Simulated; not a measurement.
in.yaml

```yaml
crystal:
  periodic: [false, false, false]
  atoms:
    - {symbol: Be, position_ang: [0.000000, -0.423821, 0.195889]}
    - {symbol: H, position_ang: [0.000000, 3.142585, -2.866813]}
    - {symbol: H, position_ang: [0.000000, 0.646882, 1.115334]}
basis:
  gaussian: {orbitals: STO-3G}
total_charge: 1
magnetization: {spin_polarized: true, initial_magnetization: 1}
correlation: {method: mp2, electrons: all}
scf: {lower_state_search: full}
```

```sh
$ dft run in.yaml --threads 1 --pin off --events-out ev --progress --plain --max-ram 2393MiB
```

The program prints:

```
78 factors; integrals over basis functions are off by at most 2.2e-3 eV
mean field evaluation 1: about -411.3554 eV, gradient 3.7e0 eV
mean field evaluation 2: about -411.3609 eV, gradient 3.7e0 eV
mean field evaluation 4: about -411.6720 eV, gradient 1.7e-1 eV
mean field evaluation 8: about -411.6712 eV, gradient 2.1e-3 eV
mean field evaluation 16: about -411.5308 eV, gradient 2.1e0 eV
mean field evaluation 32: about -408.4706 eV, gradient 1.1e-3 eV
mean field -411.67124148 eV, -15.1286390836 hartree, gradient 2.8e-6 eV, S^2 0.750000; 2 other end points of the search recorded, 0 dependent functions left out
reference -411.67124148 eV, -15.1286390836 hartree; 3, 2 occupied and 4, 5 virtual orbitals, 78 factors
second order -0.41062297 eV of doubles, -0.00000000 eV of singles
Total energy: -412.08186445 eV, -15.1437291994 hartree
```

Ran on 1 thread of Arm Neoverse V1, shared host: 0.06 s wall, 0.19 GiB peak host memory.
